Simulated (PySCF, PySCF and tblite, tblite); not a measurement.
# C₃H₇F: conformers and averaged spectra, part 2 of 2

PySCF and tblite. Atoms count from 0. The steps go on from the part before.

## 8. Couplings, conformer 2: B3LYP/pcJ-1

Job settings and geometry (Å):

```
{"job": {"xc": "B3LYP", "basis": "pcJ-1", "kind": "j"}, "charge": 0, "multiplicity": 1}
C     -1.319879     0.150476     0.101933
C     -0.008613    -0.617730     0.079840
C      1.190908     0.286008    -0.085899
F      2.349966    -0.449187    -0.101631
H     -1.473184     0.717700    -0.830237
H     -1.354348     0.869864     0.935860
H     -2.176747    -0.528679     0.218040
H      0.117360    -1.193908     1.011400
H     -0.005138    -1.352604    -0.742134
H      1.124788     0.855891    -1.030576
H      1.249821     1.014823     0.742939
```

Standard output:

```text
coarse grid: 8688 points
cycle   1  E = -218.3010297108  dE =  1.365e-01  |g| = 5.274e-01  |ddm| = 2.314e+00
cycle   2  E = -218.2671271884  dE =  3.390e-02  |g| = 7.245e-01  |ddm| = 8.702e-01
cycle   3  E = -218.3515734387  dE = -8.445e-02  |g| = 5.907e-02  |ddm| = 4.982e-01
cycle   4  E = -218.3519480467  dE = -3.746e-04  |g| = 3.640e-02  |ddm| = 5.381e-02
cycle   5  E = -218.3522282830  dE = -2.802e-04  |g| = 4.082e-03  |ddm| = 2.684e-02
cycle   6  E = -218.3522312906  dE = -3.008e-06  |g| = 1.329e-03  |ddm| = 3.234e-03
final grid: 82832 points
cycle   7  E = -218.3879580946  dE = -9.185e-05  |g| = 6.273e-03  |ddm| = 1.260e-02
cycle   8  E = -218.3879505652  dE =  7.529e-06  |g| = 8.950e-03  |ddm| = 9.640e-03
cycle   9  E = -218.3879658627  dE = -1.530e-05  |g| = 6.484e-04  |ddm| = 5.776e-03
cycle  10  E = -218.3879658933  dE = -3.057e-08  |g| = 4.502e-04  |ddm| = 7.017e-04
cycle  11  E = -218.3879659300  dE = -3.669e-08  |g| = 2.729e-05  |ddm| = 2.739e-04
cycle  12  E = -218.3879659301  dE = -1.360e-10  |g| = 1.101e-05  |ddm| = 2.784e-05
converged SCF energy = -218.3879659301

Indirect spin-spin couplings (Hz)
  i      j    bonds     total        FC       PSO       DSO        SD
  0 C    1 C    1     36.314    36.422    -0.278     0.170         -
  0 C    2 C    2      3.395     3.491    -0.113     0.017         -
  0 C    3 F    3     11.977    13.862    -2.017    -0.332     0.464
  0 C    4 H    1    130.738   128.889     1.270     0.579         -
  0 C    5 H    1    130.781   128.933     1.269     0.579         -
  0 C    6 H    1    135.737   133.965     1.221     0.552         -
  0 C    7 H    2     -3.953    -3.968     0.248    -0.233         -
  0 C    8 H    2     -3.960    -3.975     0.248    -0.232         -
  0 C    9 H    3      1.192     1.185     0.016    -0.009         -
  0 C   10 H    3      1.178     1.170     0.017    -0.009         -
  1 C    2 C    1     39.555    40.393    -1.068     0.230         -
  1 C    3 F    2     17.957    20.216    -2.934    -0.093     0.768
  1 C    4 H    2     -3.652    -3.709     0.260    -0.203         -
  1 C    5 H    2     -3.653    -3.709     0.259    -0.203         -
  1 C    6 H    2     -2.991    -3.012     0.230    -0.210         -
  1 C    7 H    1    133.096   131.328     0.913     0.855         -
  1 C    8 H    1    133.076   131.309     0.912     0.855         -
  1 C    9 H    2     -1.029    -0.915     0.035    -0.149         -
  1 C   10 H    2     -1.040    -0.925     0.035    -0.149         -
  2 C    3 F    1   -236.838  -283.757    25.230     0.644    21.046
  2 C    4 H    3      3.245     3.220    -0.043     0.068         -
  2 C    5 H    3      3.128     3.104    -0.041     0.065         -
  2 C    6 H    3     17.207    17.183     0.418    -0.394         -
  2 C    7 H    2     -6.684    -6.539    -0.072    -0.073         -
  2 C    8 H    2     -6.698    -6.553    -0.072    -0.073         -
  2 C    9 H    1    151.106   150.401    -0.288     0.993         -
  2 C   10 H    1    151.028   150.323    -0.288     0.993         -
  3 F    4 H    4     -2.054    -1.741     0.751    -1.129     0.065
  3 F    5 H    4     -2.051    -1.738     0.752    -1.130     0.064
  3 F    6 H    4      5.124     5.138     1.169    -1.310     0.126
  3 F    7 H    3      8.014     7.238     1.415    -0.232    -0.406
  3 F    8 H    3      8.099     7.327     1.410    -0.229    -0.408
  3 F    9 H    2     54.016    48.098    10.545    -1.404    -3.223
  3 F   10 H    2     54.026    48.109    10.545    -1.404    -3.224
  4 H    5 H    2    -13.488   -13.565     2.612    -2.535         -
  4 H    6 H    2    -14.767   -14.834     2.681    -2.615         -
  4 H    7 H    3     17.315    17.408     2.761    -2.855         -
  4 H    8 H    3      4.119     4.227     0.508    -0.616         -
  4 H    9 H    4     -0.236    -0.287    -1.141     1.192         -
  4 H   10 H    4     -0.305    -0.222     0.488    -0.572         -
  5 H    6 H    2    -14.759   -14.826     2.683    -2.616         -
  5 H    7 H    3      4.245     4.352     0.494    -0.601         -
  5 H    8 H    3     17.313    17.407     2.761    -2.854         -
  5 H    9 H    4     -0.304    -0.221     0.500    -0.583         -
  5 H   10 H    4     -0.233    -0.282    -1.129     1.177         -
  6 H    7 H    3      4.220     4.336     0.454    -0.571         -
  6 H    8 H    3      4.353     4.469     0.440    -0.555         -
  6 H    9 H    4     -0.585    -0.519     1.453    -1.520         -
  6 H   10 H    4     -0.587    -0.521     1.459    -1.526         -
  7 H    8 H    2    -13.973   -14.128     2.118    -1.963         -
  7 H    9 H    3     13.898    14.050     2.756    -2.909         -
  7 H   10 H    3      5.616     5.698     0.341    -0.423         -
  8 H    9 H    3      5.592     5.675     0.345    -0.427         -
  8 H   10 H    3     13.914    14.066     2.756    -2.909         -
  9 H   10 H    2    -10.113   -10.137     2.023    -1.999         -
```

It took 13 s on 1 thread of Arm Neoverse V1, shared host; peak memory 0.82 GiB.

In short: HOMO -8.96 eV, LUMO 1.12 eV; dipole 1.88 D.

## 9. Boltzmann average: properties at PBE0/pcSseg-1 in chloroform

Job settings and geometry (Å):

```
{"job": {"study": "conf", "smiles": "CCCF", "search": {"seed": 4586, "n_embed": 60, "ff_keep": 14, "window": 1.5, "nmax": 5, "temps": [180, 220, 298.15, 320, 400], "t_ref": 298.15, "order": 0.001, "w0": 50.0, "geom": true}, "level": {"nmr": {"xc": "PBE0", "basis": "pcSseg-1", "solvent": "chloroform"}, "j": {"xc": "B3LYP", "basis": "pcJ-1"}}, "kind": "conf"}, "charge": 0, "multiplicity": 1}
C     -1.134660     0.629520    -0.216793
C     -0.222160    -0.585949    -0.193080
C      1.122144    -0.305866     0.436852
F      1.789969     0.667077    -0.271072
H     -1.378799     0.967975     0.803001
H     -2.080993     0.413979    -0.734073
H     -0.645322     1.465527    -0.737482
H     -0.689886    -1.416780     0.362304
H     -0.055184    -0.955413    -1.218736
H      1.003803     0.050354     1.476209
H      1.749261    -1.213998     0.453761
```

Standard output:

```text
conformer  sym    E(xTB)   E(DFT)   G(298.15 K)  weight  dipole/D
    1     C1      0.212    0.000    0.000   0.7854    2.102
    2     Cs      0.000    0.431    0.769   0.2146    2.168

mean shielding (ppm) by class
class atoms           180 K      220 K   298.15 K      320 K      400 K
  0 C  0            173.468    173.552     173.67    173.695    173.768
  1 C  1            157.735    157.749    157.768    157.772    157.784
  2 C  2             98.646     98.615     98.571     98.561     98.534
  3 F  3             427.17    426.842    426.379     426.28    425.994
  4 H  4,5,6         30.219     30.225     30.233     30.235      30.24
  5 H  7,8           29.721     29.717     29.711      29.71     29.707
  6 H  9,10          26.761     26.764      26.77     26.771     26.774
```

Wall time 38 s (1 thread of Arm Neoverse V1, shared host). This counts the runs that the step sums up.

The search (ETKDG and KDG, MMFF94s, GFN2-xTB) embedded 60 structures, kept 2 distinct ones after the force field and 2 after xTB; 2 were carried on (window 1.5 kcal/mol at the search's own energies). Energies: PBE0/pcSseg-1 in chloroform with D3(BJ).

Conformer by conformer (298 K):

```tsv
no.	group	mirror pair	ΔE xTB	ΔE DFT	ΔG	weight (%)	μ (D)	C0–C1–C2–F3 (°)	A, B, C (GHz)
1	C1	yes	0.21	0.00	0.00	78.5	2.10	-61	14.61, 5.14, 4.33
2	Cs	no	0.00	0.43	0.77	21.5	2.17	-180	27.40, 3.76, 3.53
```

Energies in kcal/mol. ΔG holds xTB vibrations and rotation, symmetry numbers and mirror pairs.

Weights (%) by temperature:

```tsv
no.	180 K	220 K	298 K	320 K	400 K
1	85.7	82.7	78.5	77.6	75.1
2	14.3	17.3	21.5	22.4	24.9
```

How the weights hang on the way they are made:

```tsv
scheme	1	2	mean μ (D)
DFT free energy	79	21	2.12
DFT energy, symmetry counted	81	19	2.12
DFT energy alone	67	33	2.12
xTB energy, symmetry counted	58	42	2.13
xTB free energy	55	45	2.13
lowest conformer only	100	0	2.10
equal weights	50	50	2.13
```

Shifts against references run at the same level (1H TMS 31.25, 13C TMS 185.2, 19F CFCl3 179.6 ppm of shielding), by class of atoms, at 298 K:

```tsv
atoms	environment	no. 1	no. 2	average	measured
C2	sp3 CH2 bonded to F	86.4	87.4	86.6	85.2
C1	sp3 CH2	27.5	27.0	27.4	23.6
C0	methyl carbon	12.1	9.3	11.5	9.2
H9, H10	hydrogen on an sp3 CH2 bonded to F	4.50	4.38	4.48	4.30
H7, H8	hydrogen on an sp3 CH2	1.51	1.64	1.54	1.68
H4, H5, H6	hydrogen on a methyl carbon	1.06	0.85	1.01	0.97
F3	fluorine on an sp3 carbon	-249.1	-238.1	-246.8	-218.6
```

Measured: solution, not stated per compound (mostly CDCl3 or CCl4); Pretsch, Buehlmann, Badertscher, Structure Determination of Organic Compounds, 4th ed. (2009); G. Saielli, R. Bini, A. Bagno, Computational 19F NMR. 2. Organic compounds, RSC Adv. 2014, ESI (exp. from Berger-Braun-Kalinowski 1994 and Everett 1995).

Couplings (Hz, B3LYP/pcJ-1; one pair named for each class), from conformers that hold 100 % of the weight:

```tsv
pair	bonds	no. 1	no. 2	average
C2–F3	1	-234.4	-236.8	-235.0
C2–H9	1	152.1	151.1	151.9
C0–H4	1	133.1	132.4	132.9
C1–H7	1	130.1	133.1	130.8
C1–C2	1	39.7	39.6	39.6
C0–C1	1	37.3	36.3	37.1
F3–H9	2	54.6	54.0	54.5
C1–F3	2	20.3	18.0	19.8
H7–H8	2	-16.0	-14.0	-15.6
H4–H5	2	-14.1	-14.3	-14.1
H9–H10	2	-10.4	-10.1	-10.3
C1–H4	2	-3.6	-3.4	-3.5
C0–H7	2	-3.1	-4.0	-3.3
C2–H7	2	-1.9	-6.7	-3.0
F3–H7	3	28.0	8.1	23.7
H4–H7	3	8.2	8.6	8.3
H7–H10	3	8.1	5.6	7.5
C2–H4	3	5.6	7.9	6.1
C0–H9	3	6.7	1.2	5.5
H7–H9	3	3.1	13.9	5.5
C0–F3	3	3.5	12.0	5.3
F3–H4	4	0.6	0.3	0.6
```

Effective distances for nuclear Overhauser effects, ⟨r⁻⁶⟩^(−1/6) over all pairs of two classes (Å): H7···H9 2.58; H4···H7 2.64; H4···H9 3.16.

## 10. Shieldings, conformer 1: B3LYP/pcSseg-1

Job settings and geometry (Å):

```
{"job": {"xc": "B3LYP", "basis": "pcSseg-1", "kind": "nmr", "pop": false}, "charge": 0, "multiplicity": 1}
C     -1.134660     0.629520    -0.216793
C     -0.222160    -0.585949    -0.193080
C      1.122144    -0.305866     0.436852
F      1.789969     0.667077    -0.271072
H     -1.378799     0.967975     0.803001
H     -2.080993     0.413979    -0.734073
H     -0.645322     1.465527    -0.737482
H     -0.689886    -1.416780     0.362304
H     -0.055184    -0.955413    -1.218736
H      1.003803     0.050354     1.476209
H      1.749261    -1.213998     0.453761
```

Standard output:

```text
coarse grid: 8688 points
cycle   1  E = -218.2697578593  dE =  1.650e-01  |g| = 5.277e-01  |ddm| = 2.618e+00
cycle   2  E = -218.2294730591  dE =  4.028e-02  |g| = 7.426e-01  |ddm| = 8.834e-01
cycle   3  E = -218.3219013315  dE = -9.243e-02  |g| = 5.844e-02  |ddm| = 5.190e-01
cycle   4  E = -218.3223828314  dE = -4.815e-04  |g| = 2.902e-02  |ddm| = 5.227e-02
cycle   5  E = -218.3225643633  dE = -1.815e-04  |g| = 3.833e-03  |ddm| = 2.248e-02
cycle   6  E = -218.3225673530  dE = -2.990e-06  |g| = 8.229e-04  |ddm| = 3.051e-03
final grid: 82832 points
cycle   7  E = -218.3589792269  dE = -2.077e-05  |g| = 6.156e-03  |ddm| = 1.314e-02
cycle   8  E = -218.3589719073  dE =  7.320e-06  |g| = 8.848e-03  |ddm| = 9.605e-03
cycle   9  E = -218.3589871287  dE = -1.522e-05  |g| = 6.129e-04  |ddm| = 5.585e-03
cycle  10  E = -218.3589871903  dE = -6.161e-08  |g| = 1.762e-04  |ddm| = 5.354e-04
cycle  11  E = -218.3589871961  dE = -5.757e-09  |g| = 2.282e-05  |ddm| = 1.208e-04
cycle  12  E = -218.3589871962  dE = -9.618e-11  |g| = 9.768e-06  |ddm| = 2.328e-05
converged SCF energy = -218.3589871962

GIAO shielding tensors (ppm)
atom      isotropic    diamagn.    paramagn.     s11        s22        s33       span
  0 C      166.802     245.961     -79.159    151.401    168.658    180.348     28.946
  1 C      150.486     247.222     -96.736    140.223    150.411    160.824     20.600
  2 C       92.410     241.025    -148.615     57.757     76.567    142.906     85.149
  3 F      416.884     474.242     -57.358    369.822    431.344    449.485     79.663
  4 H       30.631      29.773       0.858     27.060     28.183     36.649      9.589
  5 H       30.316      28.809       1.508     26.102     28.011     36.837     10.736
  6 H       29.876      29.728       0.148     25.497     29.208     34.923      9.427
  7 H       30.248      30.322      -0.074     26.056     28.746     35.942      9.886
  8 H       29.599      30.192      -0.593     25.643     28.320     34.833      9.189
  9 H       27.150      29.148      -1.998     23.058     27.141     31.251      8.194
 10 H       26.783      28.199      -1.416     22.557     27.025     30.766      8.209
```

Wall time 4.9 s (1 thread of Arm Neoverse V1, shared host); peak memory 0.52 GiB.

This run: HOMO -8.98 eV, LUMO 1.19 eV; dipole 1.79 D.

## 11. Shieldings, conformer 2: B3LYP/pcSseg-1

Job settings and geometry (Å):

```
{"job": {"xc": "B3LYP", "basis": "pcSseg-1", "kind": "nmr", "pop": false}, "charge": 0, "multiplicity": 1}
C     -1.319879     0.150476     0.101933
C     -0.008613    -0.617730     0.079840
C      1.190908     0.286008    -0.085899
F      2.349966    -0.449187    -0.101631
H     -1.473184     0.717700    -0.830237
H     -1.354348     0.869864     0.935860
H     -2.176747    -0.528679     0.218040
H      0.117360    -1.193908     1.011400
H     -0.005138    -1.352604    -0.742134
H      1.124788     0.855891    -1.030576
H      1.249821     1.014823     0.742939
```

Standard output:

```text
coarse grid: 8688 points
cycle   1  E = -218.2713615199  dE =  1.650e-01  |g| = 5.189e-01  |ddm| = 2.621e+00
cycle   2  E = -218.2381585092  dE =  3.320e-02  |g| = 7.114e-01  |ddm| = 8.760e-01
cycle   3  E = -218.3212100032  dE = -8.305e-02  |g| = 5.696e-02  |ddm| = 5.033e-01
cycle   4  E = -218.3216676935  dE = -4.577e-04  |g| = 2.870e-02  |ddm| = 5.139e-02
cycle   5  E = -218.3218479477  dE = -1.803e-04  |g| = 3.360e-03  |ddm| = 2.266e-02
cycle   6  E = -218.3218500531  dE = -2.105e-06  |g| = 1.293e-03  |ddm| = 2.904e-03
final grid: 82832 points
cycle   7  E = -218.3582285233  dE = -2.125e-05  |g| = 6.240e-03  |ddm| = 1.310e-02
cycle   8  E = -218.3582206534  dE =  7.870e-06  |g| = 9.054e-03  |ddm| = 1.009e-02
cycle   9  E = -218.3582365897  dE = -1.594e-05  |g| = 6.199e-04  |ddm| = 6.002e-03
cycle  10  E = -218.3582366513  dE = -6.157e-08  |g| = 1.796e-04  |ddm| = 5.369e-04
cycle  11  E = -218.3582366573  dE = -6.073e-09  |g| = 2.277e-05  |ddm| = 1.178e-04
cycle  12  E = -218.3582366574  dE = -9.817e-11  |g| = 1.052e-05  |ddm| = 2.405e-05
converged SCF energy = -218.3582366574

GIAO shielding tensors (ppm)
atom      isotropic    diamagn.    paramagn.     s11        s22        s33       span
  0 C      169.563     246.706     -77.143    162.629    164.099    181.961     19.331
  1 C      151.016     246.570     -95.554    135.277    154.985    162.785     27.507
  2 C       91.007     242.827    -151.820     49.916     72.439    150.665    100.748
  3 F      405.945     471.120     -65.175    377.323    391.709    448.804     71.482
  4 H       30.710      29.945       0.765     26.768     28.688     36.674      9.906
  5 H       30.704      29.894       0.810     26.760     28.672     36.679      9.918
  6 H       30.193      28.729       1.464     26.207     27.700     36.672     10.465
  7 H       29.715      30.156      -0.441     25.976     28.814     34.355      8.379
  8 H       29.716      30.208      -0.492     25.970     28.821     34.358      8.388
  9 H       27.090      29.402      -2.312     23.102     28.309     29.860      6.758
 10 H       27.087      29.366      -2.279     23.100     28.307     29.853      6.753
```

Run time: 4.7 s. Hardware: 1 thread of Arm Neoverse V1, shared host; peak memory 0.52 GiB.

Key values: HOMO -8.96 eV, LUMO 1.07 eV; dipole 1.89 D.

## 12. The ensemble: properties at B3LYP/pcSseg-1

Job settings and geometry (Å):

```
{"job": {"study": "conf", "smiles": "CCCF", "search": {"seed": 4586, "n_embed": 60, "ff_keep": 14, "window": 1.5, "nmax": 5, "temps": [180, 220, 298.15, 320, 400], "t_ref": 298.15, "order": 0.001, "w0": 50.0, "geom": true}, "level": {"nmr": {"xc": "B3LYP", "basis": "pcSseg-1"}, "change": "B3LYP/pcSseg-1", "top": 4}, "kind": "conf"}, "charge": 0, "multiplicity": 1}
C     -1.134660     0.629520    -0.216793
C     -0.222160    -0.585949    -0.193080
C      1.122144    -0.305866     0.436852
F      1.789969     0.667077    -0.271072
H     -1.378799     0.967975     0.803001
H     -2.080993     0.413979    -0.734073
H     -0.645322     1.465527    -0.737482
H     -0.689886    -1.416780     0.362304
H     -0.055184    -0.955413    -1.218736
H      1.003803     0.050354     1.476209
H      1.749261    -1.213998     0.453761
```

Standard output:

```text
conformer  sym    E(xTB)   E(DFT)   G(298.15 K)  weight  dipole/D
    1     C1      0.212    0.000    0.000   0.8090    1.787
    2     Cs      0.000    0.518    0.855   0.1910    1.889

mean shielding (ppm) by class
class atoms           180 K      220 K   298.15 K      320 K      400 K
  0 C  0            167.122    167.206    167.329    167.357    167.436
  1 C  1            150.547    150.564    150.587    150.592    150.608
  2 C  2             92.247     92.205     92.142     92.128     92.088
  3 F  3            415.616    415.284    414.795    414.688    414.374
  4 H  4,5,6         30.305     30.313     30.324     30.327     30.334
  5 H  7,8           29.899     29.893     29.884     29.882     29.876
  6 H  9,10           26.98     26.984      26.99     26.991     26.994
```

It took 9.7 s on 1 thread of Arm Neoverse V1, shared host. This counts the runs that the step sums up.

Against the first level, at 298 K (shifts, ppm; largest changes first):

```tsv
atoms	PBE0/pcSseg-1 in chloroform	B3LYP/pcSseg-1	change
F3	-246.8	-242.9	+3.9
C1	27.4	28.6	+1.3
C2	86.6	87.1	+0.5
C0	11.5	11.9	+0.4
H9, H10	4.48	4.39	-0.08
H4, H5, H6	1.01	1.06	+0.04
H7, H8	1.54	1.50	-0.04
```

Weights: from PBE0/pcSseg-1 in chloroform energies 1: 79 %, 2: 21 %; from B3LYP/pcSseg-1 energies 1: 81 %, 2: 19 % (with a dispersion term where the level has one and the same thermal terms, so they don't follow from the SCF energies alone). Times: 38 s and 9.7 s.

## 13. Summary of results

The summary covers parts 1 to 2.

| quantity | value |
| --- | --- |
| conformers | 2; the first in weight is no. 1 (C1), 79 % at 298 K |
| root-mean-square dipole | 2.12 D |
| averaged 13C shifts (PBE0/pcSseg-1 in chloroform) | 86.6, 27.4, 11.5 ppm |
| averaged 1H shifts (PBE0/pcSseg-1 in chloroform) | 4.48, 1.54, 1.01 ppm |
| averaged 19F shifts (PBE0/pcSseg-1 in chloroform) | -246.8 ppm |

**Reading.** Conformer 1 leads with 79 % at 298 K, and its share goes from 86 % at 180 K to 75 % at 400 K. xTB puts no. 2 lowest, DFT no. 1. Among conformers over 5 %, C0 differs by 2.8 ppm, while the average moves by 0.3 ppm from 180 to 400 K. Against 3 measured 13C shifts the average misses by 2.5 ppm, the leading conformer alone by 2.7 ppm. Against 3 measured 1H shifts the average misses by 0.12 ppm, the leading conformer alone by 0.15 ppm. Against 1 measured 19F shift the average misses by 28.2 ppm, the leading conformer alone by 30.5 ppm. Vibration is missing from the shifts, so part of that gap is not the functional's. Among vicinal couplings, F3–H7 differs most between the conformers listed (28.0 for no. 1, 8.1 for no. 2; average 23.7 Hz). Between PBE0/pcSseg-1 in chloroform and B3LYP/pcSseg-1, F3 changes most, by 3.9 ppm; the energies behind both averages, dispersion terms included where typed, rank the same conformer first.
